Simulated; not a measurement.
The gradient vanishes at this geometry of O(CH3)2.

```xyz
9

O     -0.0067     0.0000    -0.8240
C      1.1886     0.0000    -0.0515
H      0.9804     0.0000     1.0314
H      1.7861    -0.8958    -0.2894
H      1.7861     0.8958    -0.2894
C     -1.1862     0.0000    -0.0417
H     -2.0342     0.0000    -0.7394
H     -1.2569    -0.8981     0.6019
H     -1.2569     0.8981     0.6019
```
Charge 0, spin multiplicity 1.

Question: Minimum or saddle, according to PBE-D3(BJ)/def2-TZVP, restricted?

Answer: First-order saddle, 234i cm⁻¹. Modes (cm⁻¹): 234i, 210, 419, 907, 1076, 1123 (the lowest ones). The lowest imaginary mode moves mainly H4, H5, H3. Stepping along it and relaxing lowers the energy by 2.59 kcal/mol: the bonds are kept, in a shape that is bent, 112° (that point against this one: another conformation, C–O–C–H torsions 61/180° against 0/61/120/180°), and the point group is then C2v (minimum). The finite-difference Hessian keeps the D3 coordination weights fixed.
